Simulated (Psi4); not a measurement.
**AlNH3S (SMILES [NH2][Al][SH]): UB3LYP/6-31G(d) (spherical functions)**

What is the vertical doublet–quartet gap of AlNH3S at UB3LYP/6-31G* (spherical functions)? 

Program for the calculation: Psi4 1.11.

## Step 1: Starting point

AlNH3S: 6 atoms, total charge 0, spin state doublet. As SMILES, `[NH2][Al][SH]`. The coordinates come from a PBE0-D4/def2-TZVP relaxation. This is one conformer, not always the lowest.

Bond lengths: N1–Al2 1.770 Å, Al2–S3 2.208 Å, N1–H4 1.009 Å, N1–H5 1.007 Å, S3–H6 1.343 Å. Angles: N1–Al2–S3 115.8°, Al2–N1–H4 125.1°, Al2–N1–H5 124.5°, Al2–S3–H6 93.4°, H4–N1–H5 110.4°.

## Step 2: A single-point energy at UB3LYP/6-31G(d) (spherical functions)

calc.py

```python
import psi4

psi4.set_memory('1600 MB')
psi4.set_num_threads(1)
psi4.set_output_file('run.log', False)

geom = psi4.geometry("""
0 2
N     -1.71870591     0.37170913    -1.84645140
Al     0.27004186    -1.50006460     0.08579357
S      2.59289322     0.58241359     2.85688796
H     -1.85325441     2.27126183    -1.76368139
H     -2.87861981    -0.31822988    -3.18740105
H      3.66739149    -1.52803254     3.76754697
units au
symmetry c1
""")

psi4.set_options({
    'basis': '6-31G*',
    'reference': 'uks',
    'puream': True,
    'e_convergence': 1e-09,
    'd_convergence': 1e-08,
    'scf_type': 'pk',
    'dft_radial_points': 99,
    'dft_spherical_points': 590,
    'maxiter': 200,
})

e_tot, wfn = psi4.energy("b3lyp", molecule=geom, return_wfn=True)
print(f'total energy {e_tot:.8f} hartree = {e_tot * 27.211386:.5f} eV')
```

Run with:

```console
$ python calc.py
```

run.log:

```text
[...]
  Running in c1 symmetry.
[...]
  Nuclear repulsion =  122.153682967939204
[...]
  Multiplicity = 2
[...]
  Nalpha       = 20
  Nbeta        = 19
[...]
    Number of basis functions: 56
[...]
   @UKS iter   1:  -696.84663366770678   -1.19347e-01   1.54636e-02 ADIIS/DIIS
[...]
   @UKS iter  14:  -697.20829144248466   -6.82121e-13   4.57491e-09 DIIS
[...]
   @S^2 Observed:                7.518154150E-01
[...]
    Orbital Energies [Eh]
    ---------------------
    Alpha Occupied:
       1A    -88.840536     2A    -56.047463     3A    -14.303189
       4A     -7.921802     5A     -5.884813     6A     -5.881893
       7A     -5.877090     8A     -4.143731     9A     -2.697374
      10A     -2.696907    11A     -2.693360    12A     -0.830657
      13A     -0.717543    14A     -0.483785    15A     -0.442244
      16A     -0.395932    17A     -0.329408    18A     -0.273912
      19A     -0.248904    20A     -0.202517
    Alpha Virtual:
      21A     -0.022670    22A      0.021536    23A      0.023952
      24A      0.054698    25A      0.126576    26A      0.151689
[...]
  @UKS Final Energy:  -697.20829144248466
   => Energetics <=
    Nuclear Repulsion Energy =            122.1536829679392042
    One-Electron Energy =               -1207.0079269601551459
    Two-Electron Energy =                 429.9412305926545628
    DFT Exchange-Correlation Energy =     -42.2952780429232504
    Empirical Dispersion Energy =           0.0000000000000000
    VV10 Nonlocal Energy =                  0.0000000000000000
    Total Energy =                       -697.2082914424845512
[...]
 Multipole Moments:
 ------------------------------------------------------------------------------------
     Multipole            Electronic (a.u.)      Nuclear  (a.u.)        Total (a.u.)
 ------------------------------------------------------------------------------------
 L = 1.  Multiply by 2.5417464519 to convert [e a0] to [Debye]
 Dipole X            :          1.0481473           -1.4863442           -0.4381969
 Dipole Y            :         -1.5124371            1.1701747           -0.3422625
 Dipole Z            :          0.9552139           -1.4718384           -0.5166245
 Magnitude           :                                                    0.7589868
[...]
```

On the terminal:

```text
total energy -697.20829144 hartree = -18972.00394 eV
```

It took 12 s on 1 thread of Intel Xeon 6975P-C (Granite Rapids), shared host; peak memory 0.69 GiB.

## Step 3: The quartet: energy and gradient at UB3LYP/6-31G(d) (spherical functions)

job.in

```
memory 1600 mb

molecule system {
  0 4
  N     -0.909500     0.196700    -0.977100
  Al     0.142900    -0.793800     0.045400
  S      1.372100     0.308200     1.511800
  H     -0.980700     1.201900    -0.933300
  H     -1.523300    -0.168400    -1.686700
  H      1.940700    -0.808600     1.993700
  units angstrom
  symmetry c1
}

set reference uks
set puream true
set e_convergence 1e-09
set d_convergence 1e-08
set scf_type pk
set dft_radial_points 99
set dft_spherical_points 590
set maxiter 200

gradient('b3lyp/6-31G*')
print_variables()
```

Run with:

```console
$ psi4 job.in job.out -n 1
```

job.out, shortened:

```text
[...]
  Running in c1 symmetry.
[...]
  Nuclear repulsion =  122.153683006682357
[...]
  Multiplicity = 4
[...]
  Nalpha       = 21
  Nbeta        = 18
[...]
    Number of basis functions: 56
[...]
   @UKS iter   1:  -696.63283580864538    9.44510e-02   1.55999e-02 ADIIS/DIIS
[...]
   @UKS iter  17:  -697.03115624146164   -6.59384e-12   4.84387e-09 DIIS
[...]
   @S^2 Observed:                3.754839088E+00
[...]
  @UKS Final Energy:  -697.03115624146164
   => Energetics <=
    Nuclear Repulsion Energy =            122.1536830066823569
    One-Electron Energy =               -1205.9285006852903734
    Two-Electron Energy =                 428.9964814157756905
    DFT Exchange-Correlation Energy =     -42.2528199786293541
    Empirical Dispersion Energy =           0.0000000000000000
    VV10 Nonlocal Energy =                  0.0000000000000000
    Total Energy =                       -697.0311562414617583
[...]
 Multipole Moments:
 ------------------------------------------------------------------------------------
     Multipole            Electronic (a.u.)      Nuclear  (a.u.)        Total (a.u.)
 ------------------------------------------------------------------------------------
 L = 1.  Multiply by 2.5417464519 to convert [e a0] to [Debye]
 Dipole X            :          0.9632506           -1.4863442           -0.5230936
 Dipole Y            :         -0.3462806            1.1701747            0.8238941
 Dipole Z            :          1.0034993           -1.4718384           -0.4683391
 Magnitude           :                                                    1.0824832
[...]
  -Total Gradient:
     Atom            X                  Y                   Z
    ------   -----------------  -----------------  -----------------
       1        0.028983092086    -0.039861886770     0.026641719310
       2       -0.021787277109     0.068192306055    -0.015421935045
       3       -0.013537686055    -0.025631995088    -0.017777598282
       4        0.002282789018    -0.010234436156     0.001246458326
       5        0.005598335597     0.003945077825     0.006547418801
       6       -0.001546371163     0.003606840500    -0.001241893899
[...]
```

Wall time 16 s (1 thread of Intel Xeon 6975P-C (Granite Rapids), shared host); peak memory 0.69 GiB.

## Step 4: Outcome

Level: UB3LYP/6-31G* (spherical functions).

| quantity | value |
| --- | --- |
| doublet: total energy | -697.20829 Eh |
| doublet: dipole moment | 1.93 D |
| doublet: HOMO energy (highest over α and β) | -5.51 eV |
| doublet: LUMO energy (lowest over α and β) | -2.77 eV |
| doublet: ⟨S²⟩ | 0.752 |
| quartet: total energy | -697.03116 Eh |
| quartet: dipole moment | 2.75 D |
| quartet: HOMO energy (highest over α and β) | -2.18 eV |
| quartet: ⟨S²⟩ | 3.755 |
| quartet: largest force on an atom | 3.766 eV/Å |
| vertical energy of the quartet above the doublet | 4.820 eV |

In words: At this shape the quartet lies 4.82 eV (465 kJ/mol) above the doublet.
